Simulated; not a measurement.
Bonds to the group Y in adamantane-like cage (HSn)3(YSn)O6. All species are isolated molecules in the gas phase. Each species was relaxed from one start; no search for lower structures was made at this level. In the def2 sets, heavy atoms carry core potentials. Strings in code marks are SMILES.

Quantity: electronic energy of homolysis of the metal–ligand bond (relaxed doublet parts, no counterpoise, zero-point or spin–orbit term), in kJ/mol. HF references are unrestricted for open shells and restricted for singlets. The restricted reference of adamantane-like cage (HSn)3(allylSn)O6 is unstable towards unrestricted orbitals. In def2-SVP and cc-pVDZ the basis set superposition error makes bonds too strong.

Level 1: frozen-core CCSD(T)/def2-SVP // B3LYP-D3(BJ)/def2-SVP
Level 2: B3LYP-D3(BJ)/def2-SVP
Level 3: PBE-D3(BJ)/def2-SVP // B3LYP-D3(BJ)/def2-SVP
Level 4: HF/def2-SVP // B3LYP-D3(BJ)/def2-SVP

```tsv
species	level 2	level 3	level 4
vinyl: adamantane-like cage (HSn)3(vinylSn)O6	315.8	313.3	230.1
2,2,2-trifluoroethyl: adamantane-like cage (HSn)3(2,2,2-trifluoroethylSn)O6	286.1	286.8	200.9
but-3-enyl: adamantane-like cage (HSn)3(but-3-enylSn)O6	280.4	280.4	196.2
methyl: adamantane-like cage (HSn)3(methylSn)O6	294.0	298.1	214.2
trifluoromethyl: adamantane-like cage (HSn)3(trifluoromethylSn)O6	246.5	248.4	161.0
allyl: adamantane-like cage (HSn)3(allylSn)O6	217.1	218.1	122.6
isopropyl: adamantane-like cage (HSn)3(isopropylSn)O6	263.8	262.0	176.9
```

Question: What does level 1 give for each?

Answer: 
- vinyl: adamantane-like cage (HSn)3(vinylSn)O6: 329.6
- 2,2,2-trifluoroethyl: adamantane-like cage (HSn)3(2,2,2-trifluoroethylSn)O6: 301.9
- but-3-enyl: adamantane-like cage (HSn)3(but-3-enylSn)O6: 295.6
- methyl: adamantane-like cage (HSn)3(methylSn)O6: 302.5
- trifluoromethyl: adamantane-like cage (HSn)3(trifluoromethylSn)O6: 251.9
- allyl: adamantane-like cage (HSn)3(allylSn)O6: 237.3
- isopropyl: adamantane-like cage (HSn)3(isopropylSn)O6: 281.0
